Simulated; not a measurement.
Input file:

```yaml
crystal:
  periodic: [false, false, false]
  atoms:
    - {symbol: Si, position_ang: [0.000000, 0.000000, 4.847000]}
    - {symbol: Al, position_ang: [0.000000, 0.000000, 4.547000]}
basis:
  gaussian: {orbitals: cc-pVDZ}
magnetization: {spin_polarized: true, initial_magnetization: 1}
correlation: {method: ccsdt_q, electrons: valence}
```

```sh
$ dft run in.yaml --threads 1 --pin off --events-out ev --progress --plain --max-ram 2393MiB
```

**Question.** One thing in this input was set wrong on purpose, beside settings that are merely unusual. What is the gravest fault, and what does the program do?

**Answer.** Atoms on top of each other. How the run ends: converged.
```
629 factors; integrals over basis functions are off by at most 4.2e-8 eV
mean field evaluation 1: about -12473.4679 eV, gradient 5.2e1 eV
mean field evaluation 2: about -12474.2003 eV, gradient 5.3e1 eV
mean field evaluation 4: about -12480.0848 eV, gradient 8.1e-1 eV
mean field evaluation 8: about -12480.0986 eV, gradient 1.2e-2 eV
mean field evaluation 16: about -12479.1079 eV, gradient 3.5e0 eV
mean field evaluation 32: about -12478.4794 eV, gradient 3.9e-1 eV
mean field evaluation 64: about -12477.5358 eV, gradient 4.7e-1 eV
mean field evaluation 96: about -12478.4713 eV, gradient 7.3e-3 eV
mean field evaluation 128: about -12477.5703 eV, gradient 8.6e-2 eV
a density is far from that of the atoms, so the factors are made again for it
697 factors; integrals over basis functions are off by at most 2.1e-8 eV
mean field evaluation 160: about -12480.0986 eV, gradient 1.9e-5 eV
mean field evaluation 192: about -12478.4649 eV, gradient 3.9e-1 eV
mean field evaluation 224: about -12477.5691 eV, gradient 8.0e-4 eV
mean field evaluation 256: about -12478.4713 eV, gradient 2.6e-3 eV
mean field evaluation 288: about -12476.4082 eV, gradient 8.1e-1 eV
mean field -12480.09864613 eV, -458.6351659304 hartree, gradient 8.2e-6 eV, S^2 0.755485; 3 other end points of the search recorded, 0 dependent functions left out
determinant -12480.09864613 eV, -458.6351659304 hartree, with singles and doubles -12481.58761482 eV, -458.6898845208 hartree
determinant -12478.47126281 eV, -458.5753606966 hartree, with singles and doubles -12479.95670433 eV, -458.6299496657 hartree
determinant -12477.56913131 eV, -458.5422079755 hartree, with singles and doubles -12479.01385762 eV, -458.5953006880 hartree
10 core orbitals not correlated: weight in the atoms' cores, before any rotation towards them, 0.066 or more for the frozen orbitals, at most 0.043 for the correlated occupied ones
reference -12480.09864613 eV, -458.6351659304 hartree; 4, 3 occupied and 22, 23 virtual orbitals, 697 factors
second order -1.33604885 eV of doubles, -0.00000000 eV of singles
cycle   1  -1.46675557 eV  change   -1.3e-1 eV  update   2.6e-2
cycle   2  -1.51432604 eV  change   -4.8e-2 eV  update   9.7e-3
cycle   3  -1.51415207 eV  change    1.7e-4 eV  update   2.7e-3
cycle   4  -1.51356542 eV  change    5.9e-4 eV  update   7.7e-4
cycle   5  -1.51359024 eV  change   -2.5e-5 eV  update   1.7e-4
cycle   6  -1.51360304 eV  change   -1.3e-5 eV  update   4.3e-5
cycle   7  -1.51360395 eV  change   -9.1e-7 eV  update   1.6e-5
cycle   8  -1.51360002 eV  change    3.9e-6 eV  update   3.6e-6
cycle   9  -1.51360059 eV  change   -5.7e-7 eV  update   5.2e-7
perturbative correction -0.00005584 eV, -0.0000020523 hartree
Total energy: -12481.61230256 eV, -458.6907917785 hartree
```

Timing: a run of the CCSDT(Q)/cc-pVDZ calculation behind this (2 atoms in its input) took 4.9 s on one thread of Arm Neoverse V1. The host was shared, so the time is rough. The program was a development build.
